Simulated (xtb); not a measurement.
**GFN2-xTB (accuracy 3, etemp 500 K) run of C2Cl2O (dichloroketene)**

Aim: the solvation energy at fixed shape (CPCM-X, acetonitrile) of C2Cl2O (dichloroketene) at GFN2-xTB (accuracy 3, etemp 500 K), from 2 runs. 

The calculation is run with xtb 6.7.1.

3 further runs of the same task are left out: 3 set aside as unsound or not needed.

**1. The molecule**

C2Cl2O: 5 atoms, total charge 0, spin state singlet. As SMILES, `O=C=C(Cl)Cl`. The coordinates come from a GFN2-xTB relaxation.

Bond lengths: O1–C2 1.160 Å, C2–C3 1.301 Å, C3–Cl4 1.735 Å, C3–Cl5 1.736 Å. Angles: O1–C2–C3 179.7°, C2–C3–Cl4 120.7°, C2–C3–Cl5 121.0°, Cl4–C3–Cl5 118.3°.

**2. A single-point energy at GFN2-xTB (accuracy 3, etemp 500 K)**

struc.tmol

```
$coord
      1.954316963565     -2.334605448885      2.440146652946  o
      0.858256914021     -1.018997018182      1.071814863365  c
     -0.369989477940      0.447940680581     -0.473584264092  c
     -3.083673987426     -0.607735921680     -1.981661300589  cl
      0.641089587779      3.513397708165     -1.056715951629  cl
$end
```

Command:

```
$ xtb struc.tmol --wbo --uhf 0 --iterations 100 --etemp 500 --acc 3 --gfn 2 -P 1 > struc.out
```

Standard output:

```text
* xtb version 6.7.1
[...]
          :  # basis functions                  32          :
[...]
          :  # electrons                        28          :
[...]
          :  Hamiltonian                  GFN2-xTB          :
[...]
          :  net charge                          0          :
          :  unpaired electrons                  0          :
[...]
   *** convergence criteria satisfied after 11 iterations ***
[...]
         ::                     SUMMARY                     ::
         :::::::::::::::::::::::::::::::::::::::::::::::::::::
         :: total energy             -17.388227392669 Eh    ::
         :: gradient norm              0.000619906381 Eh/a0 ::
         :: HOMO-LUMO gap              2.155535903591 eV    ::
         ::.................................................::
         :: SCC energy               -17.512042630845 Eh    ::
         :: -> isotropic ES            0.015155716869 Eh    ::
         :: -> anisotropic ES          0.001424820925 Eh    ::
         :: -> anisotropic XC          0.003033419486 Eh    ::
         :: -> dispersion             -0.003840073564 Eh    ::
         :: repulsion energy           0.123815238176 Eh    ::
         :: add. restraining           0.000000000000 Eh    ::
         :: total charge              -0.000000000000 e     ::
         :::::::::::::::::::::::::::::::::::::::::::::::::::::
[...]
        14        2.0000           -0.4045300             -11.0078 (HOMO)
        15                         -0.3253155              -8.8523 (LUMO)
[...]
     #   Z          covCN         q      C6AA      α(0)
     1   8 o        0.856    -0.153    17.326     5.581
     2   6 c        1.954     0.244    25.437     8.145
     3   6 c        2.762     0.080    26.200     8.382
     4  17 cl       1.035    -0.085   101.808    15.437
     5  17 cl       1.032    -0.085   101.824    15.438
[...]
     #   Z sym  total        # sym  WBO       # sym  WBO       # sym  WBO
 ---------------------------------------------------------------------------
     1   8 o    2.413 --     2 c    2.066     3 c    0.224
     2   6 c    3.898 --     1 o    2.066     3 c    1.676
     3   6 c    3.809 --     2 c    1.676     5 cl   0.955     4 cl   0.954
                             1 o    0.224
     4  17 cl   1.148 --     3 c    0.954
     5  17 cl   1.147 --     3 c    0.955
 ---------------------------------------------------------------------------
[...]
molecular dipole:
                 x           y           z       tot (Debye)
 q only:        0.086      -0.102       0.107
   full:       -0.043       0.056      -0.053       0.224
molecular quadrupole (traceless):
[...]
          | TOTAL ENERGY              -17.388227392669 Eh   |
          | GRADIENT NORM               0.000619906381 Eh/α |
          | HOMO-LUMO GAP               2.155535903591 eV   |
           -------------------------------------------------
[...]
```

Standard error:

```text
normal termination of xtb
```

It took 0.042 s on 1 thread of Intel Xeon Platinum 8259CL at 2.50GHz (Skylake/Cascade Lake), shared host.

**3. A single-point energy at GFN2-xTB (CPCM-X acetonitrile, accuracy 3, etemp 500 K)**

.CHRG

```
0
```

.UHF

```
0
```

detailed.inp

```
$scc
   temp=500
$end
```

coord

```
$coord
      1.954316963565     -2.334605448885      2.440146652946  o
      0.858256914021     -1.018997018182      1.071814863365  c
     -0.369989477940      0.447940680581     -0.473584264092  c
     -3.083673987426     -0.607735921680     -1.981661300589  cl
      0.641089587779      3.513397708165     -1.056715951629  cl
$end
```

Command:

```
$ xtb coord --gfn 2 --iterations 100 --acc 3 -I detailed.inp --cpcmx acetonitrile --scc --wbo -P 1 > xtb.out 2> xtb.err
```

Standard output:

```text
* xtb version 6.7.1
[...]
      * Solvation model:               COSMO
        Solvent                        infinity
[...]
        Solvent mass                       1.8000E+01 g/mol
[...]
          :  # basis functions                  32          :
[...]
          :  # electrons                        28          :
[...]
          :  Hamiltonian                  GFN2-xTB          :
[...]
          :  net charge                          0          :
          :  unpaired electrons                  0          :
[...]
   *** convergence criteria satisfied after 11 iterations ***
[...]
        14        2.0000           -0.4017835             -10.9331 (HOMO)
        15                         -0.3219489              -8.7607 (LUMO)
[...]
         ::                     SUMMARY                     ::
         :::::::::::::::::::::::::::::::::::::::::::::::::::::
         :: total energy             -17.390718631847 Eh    ::
         :: total w/o Gsasa/hb       -17.389011887373 Eh    ::
         :: gradient norm              0.000748702442 Eh/a0 ::
         :: HOMO-LUMO gap              2.172411958939 eV    ::
         ::.................................................::
         :: SCC energy               -17.514533870024 Eh    ::
         :: -> isotropic ES            0.016380797050 Eh    ::
         :: -> anisotropic ES          0.001347088418 Eh    ::
         :: -> anisotropic XC          0.003016569583 Eh    ::
         :: -> dispersion             -0.003836309338 Eh    ::
         :: -> Gsolv                  -0.002533213265 Eh    ::
         ::    -> Gelec               -0.000826468791 Eh    ::
         ::    -> Gsasa               -0.001706744475 Eh    ::
         ::    -> Ghb                  0.000000000000 Eh    ::
         ::    -> Gshift               0.000000000000 Eh    ::
[...]
```

Standard error:

```text
normal termination of xtb
```

Wall time 0.14 s (1 thread of Intel Xeon Platinum 8259CL at 2.50GHz (Skylake/Cascade Lake), shared host).

**4. Results**

At GFN2-xTB (accuracy 3, etemp 500 K):

```
                                        quantity          value
                         gas phase: total energy   -17.38823 Eh
                        gas phase: dipole moment         0.22 D
                          gas phase: HOMO energy      -11.01 eV
                          gas phase: LUMO energy       -8.85 eV
                        gas phase: HOMO–LUMO gap        2.16 eV
                    gas phase: dispersion energy  -10.08 kJ/mol
       gas phase: mean polarisability (D4 model)     53.0 bohr³
              CPCM-X, acetonitrile: total energy   -17.39310 Eh
energy change from gas to solvent at fixed shape      -0.133 eV
```

**Reading.** The solvent model (CPCM-X, acetonitrile) lowers the energy by 0.13 eV (−3.1 kcal/mol) at the same shape. The accuracy setting (gas phase) is loose, so the last digits carry no meaning. The accuracy setting (CPCM-X, acetonitrile) is loose, so the last digits carry no meaning.
